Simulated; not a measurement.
# Acetonitrile (C₂H₃N): trial inputs and their diagnosis

3 inputs were typed for acetonitrile (C₂H₃N). Each is run as it stands; the log then has to tell whether the result can be used.

The runs use an electronic-structure code, Gaussian basis; the settings change from run to run.

## 1. The relaxed structure

The geometry comes from an earlier relaxation with PBE0-D4 in a triple-zeta def2 set; it is a stationary point.

SMILES `CC#N`, 6 atoms, charge 0, spin multiplicity 1.

Atoms are counted from 1 here; the program's logs count them from 0.

Bond lengths: C1–C2 1.449 Å, C1–H4 1.091 Å, C1–H5 1.091 Å, C1–H6 1.091 Å, C2–N3 1.149 Å. Angles: C2–C1–H4 110.1°, C2–C1–H5 110.1°, C2–C1–H6 110.1°, H4–C1–H5 108.8°, H4–C1–H6 108.8°, H5–C1–H6 108.8°, C1–C2–N3 180.0°.

## 2. Attempt 1

Contents of in.yaml:

```yaml
crystal:
  periodic: [false, false, false]
  atoms:
    - {symbol: C, position_ang: [-0.273844, 0.324656, -0.221978]}
    - {symbol: C, position_ang: [0.561820, -0.672985, 0.415662]}
    - {symbol: N, position_ang: [1.224360, -1.464067, 0.921057]}
    - {symbol: H, position_ang: [0.123300, 0.572125, -1.207504]}
    - {symbol: H, position_ang: [-1.290000, -0.055354, -0.337057]}
    - {symbol: H, position_ang: [-0.303537, 1.231625, 0.383621]}
basis:
  gaussian: {orbitals: "6-31G*"}
total_charge: 1
magnetization: {spin_polarized: true, initial_magnetization: 1}
hamiltonian: {xc: {name: CCSD(T)}, pseudopotentials: {relativity: none}}
```

On the command line:

```
dft run in.yaml --threads 4 --pin off --events-out ev --progress --plain --max-ram 10444MiB
```

The program printed:

```text
Error: YAML parse error: error: line 14 column 19: hamiltonian.xc: no functional is named "CCSD(T)"; the names, which are not case-sensitive, are SVWN5, SPW92, PBE, PBE0, PBEsol, revPBE, revPBE0, RPBE, rPW86-PBE, HSE06, wPBEh, LC-wPBE, HISS, HF, BLYP, B3LYP, B3LYP5, BHLYP, CAM-B3LYP, r2SCAN, r2SCANh, r2SCAN0, r2SCAN50, B97, wB97, wB97X, wB97X-V, B97M-V, wB97M-V, B2PLYP, B2GP-PLYP, PBE0-DH, PBE-QIDH
  --> <input>:14:19
   |
12 | total_charge: 1
13 | magnetization: {spin_polarized: true, initial_magnetization: 1}
14 | hamiltonian: {xc: {name: CCSD(T)}, pseudopotentials: {relativity: none}}
   |                   ^ hamiltonian.xc: no functional is named "CCSD(T)"; the names, which are not case-sensitive, are SVWN5, SPW92, PBE, PBE0, PBEsol, revPBE, revPBE0, RPBE, rPW86-PBE, HSE06, wPBEh, LC-wPBE, HISS, HF, BLYP, B3LYP, B3LYP5, BHLYP, CAM-B3LYP, r2SCAN, r2SCANh, r2SCAN0, r2SCAN50, B97, wB97, wB97X, wB97X-V, B97M-V, wB97M-V, B2PLYP, B2GP-PLYP, PBE0-DH, PBE-QIDH
```

It took 0.05 s on 4 threads of Intel Xeon Platinum 8488C, shared host.

**Diagnosis.** Refused before any calculation. The method's name isn't one that the program takes here. It also asks for charge 1 and multiplicity 2, another species or state than the molecule above. Fix: set xc to hf, put the coupled-cluster method under correlation, and drop any dispersion key, and set charge and spin to those of the species named.

## 3. Attempt 2

Contents of in.yaml:

```yaml
crystal:
  periodic: [false, false, false]
  atoms:
    - {symbol: C, position_ang: [-0.273844, 0.324656, -0.221978]}
    - {symbol: C, position_ang: [0.561820, -0.672985, 0.415662]}
    - {symbol: N, position_ang: [1.224360, -1.464067, 0.921057]}
    - {symbol: H, position_ang: [0.123300, 0.572125, -1.207504]}
    - {symbol: H, position_ang: [-1.290000, -0.055354, -0.337057]}
    - {symbol: H, position_ang: [-0.303537, 1.231625, 0.383621]}
basis:
  gaussian: {orbitals: def2-SVP, final_grid: {core_spheres: 8, valence_spheres: 7, degree: 23}}
hamiltonian: {xc: {name: TPSS}}
accuracy: high
scf: {lower_state_search: full}
output: {forces: true}
```

Same command.

The program printed:

```text
Error: YAML parse error: error: line 12 column 19: hamiltonian.xc: no functional is named "TPSS"; the names, which are not case-sensitive, are SVWN5, SPW92, PBE, PBE0, PBEsol, revPBE, revPBE0, RPBE, rPW86-PBE, HSE06, wPBEh, LC-wPBE, HISS, HF, BLYP, B3LYP, B3LYP5, BHLYP, CAM-B3LYP, r2SCAN, r2SCANh, r2SCAN0, r2SCAN50, B97, wB97, wB97X, wB97X-V, B97M-V, wB97M-V, B2PLYP, B2GP-PLYP, PBE0-DH, PBE-QIDH
  --> <input>:12:19
   |
10 | basis:
11 |   gaussian: {orbitals: def2-SVP, final_grid: {core_spheres: 8, valence_spheres: 7, …
12 | hamiltonian: {xc: {name: TPSS}}
   |                   ^ hamiltonian.xc: no functional is named "TPSS"; the names, which are not case-sensitive, are SVWN5, SPW92, PBE, PBE0, PBEsol, revPBE, revPBE0, RPBE, rPW86-PBE, HSE06, wPBEh, LC-wPBE, HISS, HF, BLYP, B3LYP, B3LYP5, BHLYP, CAM-B3LYP, r2SCAN, r2SCANh, r2SCAN0, r2SCAN50, B97, wB97, wB97X, wB97X-V, B97M-V, wB97M-V, B2PLYP, B2GP-PLYP, PBE0-DH, PBE-QIDH
13 | accuracy: high
14 | scf: {lower_state_search: full}
   |
```

Run time: 0.05 s. Hardware: 4 threads of Intel Xeon Platinum 8488C, shared host.

What is wrong: Refused before any calculation. The method's name isn't one that the program takes here. To mend it, name a functional that the program knows.

## 4. Attempt 3

Contents of in.yaml:

```yaml
crystal:
  periodic: [false, false, false]
  atoms:
    - {symbol: C, position_ang: [-0.327519, 0.205796, -0.309399]}
    - {symbol: C, position_ang: [0.523024, -0.640618, 0.397673]}
    - {symbol: N, position_ang: [1.067830, -1.432413, 0.825005]}
    - {symbol: H, position_ang: [0.052960, 0.648360, -1.290487]}
    - {symbol: H, position_ang: [-1.362713, -0.176655, -0.267908]}
    - {symbol: H, position_ang: [-0.160178, 1.381402, 0.356425]}
basis:
  gaussian: {orbitals: "6-311G**"}
hamiltonian: {xc: {name: SVWN5}, pseudopotentials: {relativity: none}}
```

Launched as before.

The program printed:

```text
Error: <dir> can't be read: No such file or directory (os error 2)
```

Run time: 0.05 s. Hardware: 4 threads of Intel Xeon Platinum 8488C, shared host.

What is wrong: The program refused the input before any cycle. Its message: «<dir> can't be read: No such file or directory (os error 2)» The program finds no basis under the name given. What to do: choose a basis that the program's library holds for every element. Its coordinates are also moved off the relaxed structure.

## 5. How the tries ended

| attempt | level | ended | cause | time |
| --- | --- | --- | --- | --- |
| 1 | CCSD(T)/6-31G* | refused | the method's name isn't one that the program takes here | 0.05 s |
| 2 | TPSS/def2-SVP | refused | the method's name isn't one that the program takes here | 0.05 s |
| 3 | SVWN5/6-311G** | refused | the program finds no basis under the name given | 0.05 s |

In words: 3 refused. A refusal costs next to no computing time.
